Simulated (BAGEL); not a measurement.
**C3H6S2 (1,2-dithiolane): HF/6-31G(d) (density fitting with cc-pvqz-jkfit, spherical functions)**

Aim: the vertical singlet–triplet gap of C3H6S2 (1,2-dithiolane) at HF/6-31G* (density fitting with cc-pvqz-jkfit, spherical functions), from 2 runs. 

The results are computed with BAGEL 1.2.2.

**1. The molecule**

The species is C3H6S2 (11 atoms), meant as a singlet with charge 0. SMILES: `C1CSSC1`. The shape is that of a PBE0-D4/def2-TZVP optimisation. This is one conformer, not always the lowest.

Bond lengths: C1–C2 1.538 Å, C2–S3 1.809 Å, S3–S4 2.051 Å, C1–C5 1.537 Å, S4–C5 1.809 Å, C1–H6 1.092 Å, C1–H7 1.092 Å, C2–H8 1.091 Å, C2–H9 1.092 Å, C5–H10 1.092 Å, C5–H11 1.091 Å. Some angles: C1–C2–S3 108.9°, C2–C1–C5 111.8°, C2–S3–S4 91.1°, S3–S4–C5 91.1°, C1–C5–S4 108.9°, C1–C2–H8 110.9°, C1–C2–H9 112.3°, S3–C2–H8 108.4°, S3–C2–H9 107.5°, C2–C1–H6 110.1°.

**2. The energy at HF/6-31G(d) (density fitting with cc-pvqz-jkfit, spherical functions)**

The input, input.json:

```json
{ "bagel" : [

{
  "title" : "molecule",
  "basis" : "6-31gs.json",
  "df_basis" : "cc-pvqz-jkfit",
  "angstrom" : "true",
  "geometry" : [
    { "atom" : "C", "xyz" : [      -0.396550,       0.604500,       0.214440 ] },
    { "atom" : "C", "xyz" : [      -0.012890,      -0.551730,       1.152530 ] },
    { "atom" : "S", "xyz" : [       1.365860,      -1.467590,       0.422440 ] },
    { "atom" : "S", "xyz" : [       0.497060,      -1.377810,      -1.432750 ] },
    { "atom" : "C", "xyz" : [       0.126470,       0.379240,      -1.213670 ] },
    { "atom" : "H", "xyz" : [       0.010150,       1.545120,       0.591820 ] },
    { "atom" : "H", "xyz" : [      -1.484250,       0.701350,       0.205070 ] },
    { "atom" : "H", "xyz" : [      -0.849150,      -1.238940,       1.286410 ] },
    { "atom" : "H", "xyz" : [       0.310830,      -0.198400,       2.133780 ] },
    { "atom" : "H", "xyz" : [      -0.608550,       0.656870,      -1.972070 ] },
    { "atom" : "H", "xyz" : [       1.041010,       0.947370,      -1.387980 ] }
  ]
},

{
  "title" : "hf"
},

{
  "title" : "print",
  "file" : "orbitals.molden",
  "orbitals" : "true"
}

]}
```

The basis set 6-31G* is read from a file made from the Basis Set Exchange's data (not shown).

Command:

```bash
$ BAGEL_NUM_THREADS=1 BAGEL input.json > input.out
```

Output:

```text
* using 1 threads per process

  ===============================================================
  ===============================================================

  *** Geometry ***

  { "atom" : "C", "xyz" : [     -0.749371,      1.142339,      0.405233 ] },
  { "atom" : "C", "xyz" : [     -0.024359,     -1.042619,      2.177966 ] },
  { "atom" : "S", "xyz" : [      2.581101,     -2.773343,      0.798296 ] },
  { "atom" : "S", "xyz" : [      0.939307,     -2.603684,     -2.707505 ] },
  { "atom" : "C", "xyz" : [      0.238994,      0.716660,     -2.293504 ] },
  { "atom" : "H", "xyz" : [      0.019181,      2.919854,      1.118378 ] },
  { "atom" : "H", "xyz" : [     -2.804826,      1.325359,      0.387526 ] },
  { "atom" : "H", "xyz" : [     -1.604661,     -2.341257,      2.430963 ] },
  { "atom" : "H", "xyz" : [      0.587384,     -0.374922,      4.032260 ] },
  { "atom" : "H", "xyz" : [     -1.149993,      1.241304,     -3.726672 ] },
  { "atom" : "H", "xyz" : [      1.967224,      1.790270,     -2.622902 ] },

  Number of auxiliary basis functions:      920

  Since a DF basis is specified, we compute 2- and 3-index integrals:
    o Being stored without compression. Storage requirement is 0.060 GB

  Number of basis functions:       90
  Number of electrons      :       56

    * METHOD: MOLECULE                             1.13

  *** RHF ***

  === Nuclear Repulsion ===
   298.7616835526

      * DIIS with orbital gradients will be used.

  === RHF iteration (6-31gs.json) ===
      0       -912.01990912          0.01063221           0.23
      1       -912.09803002          0.00365439           0.23
      2       -912.10740120          0.00160981           0.22
      3       -912.10939468          0.00020571           0.22
      4       -912.10943967          0.00006012           0.24
      5       -912.10944484          0.00001359           0.23
      6       -912.10944508          0.00000311           0.22
      7       -912.10944510          0.00000088           0.23
      8       -912.10944510          0.00000027           0.22
      9       -912.10944510          0.00000011           0.23
     10       -912.10944510          0.00000003           0.23
     11       -912.10944510          0.00000001           0.23
     12       -912.10944510          0.00000000           0.23
    * SCF iteration converged.

    * Permanent dipole moment:
           (    0.618723,    -0.945263,    -0.335512) a.u.

    * METHOD: HF                                   3.39

    * METHOD: PRINT                                0.02

  ===============================================================
```

Run time: 4.8 s. Hardware: 1 thread of Arm Neoverse V1, shared host; peak memory 0.23 GiB.

**3. The triplet at the same level**

The input, calc.json:

```json
{ "bagel": [

{
  "title": "molecule",
  "basis": "6-31gs.json",
  "df_basis": "cc-pvqz-jkfit",
  "angstrom": true,
  "geometry": [
    { "atom": "C", "xyz": [   -0.396550,    0.604500,    0.214440 ] },
    { "atom": "C", "xyz": [   -0.012890,   -0.551730,    1.152530 ] },
    { "atom": "S", "xyz": [    1.365860,   -1.467590,    0.422440 ] },
    { "atom": "S", "xyz": [    0.497060,   -1.377810,   -1.432750 ] },
    { "atom": "C", "xyz": [    0.126470,    0.379240,   -1.213670 ] },
    { "atom": "H", "xyz": [    0.010150,    1.545120,    0.591820 ] },
    { "atom": "H", "xyz": [   -1.484250,    0.701350,    0.205070 ] },
    { "atom": "H", "xyz": [   -0.849150,   -1.238940,    1.286410 ] },
    { "atom": "H", "xyz": [    0.310830,   -0.198400,    2.133780 ] },
    { "atom": "H", "xyz": [   -0.608550,    0.656870,   -1.972070 ] },
    { "atom": "H", "xyz": [    1.041010,    0.947370,   -1.387980 ] }
  ]
},
{
  "title": "uhf",
  "nopen": 2
},
{
  "title": "print",
  "file": "orbitals.molden",
  "orbitals": true
}

]}
```

The basis set 6-31G* is read from a file made from the Basis Set Exchange's data (not shown).

Command:

```bash
$ BAGEL_NUM_THREADS=1 BAGEL calc.json > calc.out
```

Output:

```text
* using 1 threads per process

  ===============================================================
  ===============================================================

  *** Geometry ***

  { "atom" : "C", "xyz" : [     -0.749371,      1.142339,      0.405233 ] },
  { "atom" : "C", "xyz" : [     -0.024359,     -1.042619,      2.177966 ] },
  { "atom" : "S", "xyz" : [      2.581101,     -2.773343,      0.798296 ] },
  { "atom" : "S", "xyz" : [      0.939307,     -2.603684,     -2.707505 ] },
  { "atom" : "C", "xyz" : [      0.238994,      0.716660,     -2.293504 ] },
  { "atom" : "H", "xyz" : [      0.019181,      2.919854,      1.118378 ] },
  { "atom" : "H", "xyz" : [     -2.804826,      1.325359,      0.387526 ] },
  { "atom" : "H", "xyz" : [     -1.604661,     -2.341257,      2.430963 ] },
  { "atom" : "H", "xyz" : [      0.587384,     -0.374922,      4.032260 ] },
  { "atom" : "H", "xyz" : [     -1.149993,      1.241304,     -3.726672 ] },
  { "atom" : "H", "xyz" : [      1.967224,      1.790270,     -2.622902 ] },

  Number of auxiliary basis functions:      920

  Since a DF basis is specified, we compute 2- and 3-index integrals:
    o Being stored without compression. Storage requirement is 0.060 GB

  Number of basis functions:       90
  Number of electrons      :       56

    * METHOD: MOLECULE                             1.13

  *** Open-shell HF ***

  === Nuclear Repulsion ===
   298.7616835526

      * DIIS with orbital gradients will be used.

  === UHF iteration (6-31gs.json) ===
      0       -911.87257127          0.02062040           0.46
      1       -911.96079133          0.00704246           0.45
      2       -911.97269570          0.00337186           0.49
      3       -911.97557095          0.00094068           0.46
      4       -911.97645644          0.00028572           0.46
      5       -911.97660855          0.00017545           0.46
      6       -911.97674572          0.00009576           0.45
      7       -911.97678347          0.00005568           0.47
      8       -911.97680089          0.00002931           0.46
      9       -911.97680561          0.00001780           0.45
[... 23 lines of this table left out ...]
     33       -911.97680778          0.00000006           0.48
     34       -911.97680778          0.00000003           0.48
     35       -911.97680778          0.00000002           0.45
     36       -911.97680778          0.00000001           0.48
    * SCF iteration converged.

    * S^2 (UHF) is 2.0367

    * Permanent dipole moment:
           (    0.680956,    -1.034150,    -0.354250) a.u.

    * METHOD: UHF                                 17.63

    * METHOD: PRINT                                0.02

  ===============================================================
```

Wall time 19 s (1 thread of Arm Neoverse V1, shared host); peak memory 0.23 GiB.

**4. What came out**

Level: HF/6-31G* (density fitting with cc-pvqz-jkfit, spherical functions).

```
                                        quantity          value
                           singlet: total energy  -912.10945 Eh
                          singlet: dipole moment         3.00 D
                            singlet: HOMO energy       -8.78 eV
                            singlet: LUMO energy        3.42 eV
                          singlet: HOMO–LUMO gap       12.21 eV
                           triplet: total energy  -911.97681 Eh
                          triplet: dipole moment         3.27 D
                                   triplet: ⟨S²⟩          2.037
vertical energy of the triplet above the singlet       3.609 eV
```

**Reading.** At this shape the triplet lies 3.61 eV (348 kJ/mol) above the singlet.
